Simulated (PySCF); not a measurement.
Proton-shift isomers of CC(C)=O. All species are isolated molecules in the gas phase. One relaxed conformer stands for each flexible species; it need not be the lowest. Strings in code marks are SMILES.

Quantity: electronic energy of isomers of C3H6O relative to `CC(C)=O`, in eV.

Level 1: PBE-D3(BJ)/def2-TZVP // CAM-B3LYP-D3(BJ)/def2-TZVP (PySCF)
Level 2: BP86/6-31G* // CAM-B3LYP-D3(BJ)/def2-TZVP (PySCF)
Level 3: M06-2X/6-31G* // CAM-B3LYP-D3(BJ)/def2-TZVP (PySCF)
Level 4: frozen-core MP2/6-31G* // CAM-B3LYP-D3(BJ)/def2-TZVP (PySCF)

```csv
species,level 2,level 3,level 4
`C=C(C)O` (C–C–O–H torsion 0°),0.72,0.66,0.79
```

Problem. What does level 1 give for each?

Solution. 
- `C=C(C)O` (C–C–O–H torsion 0°): 0.52
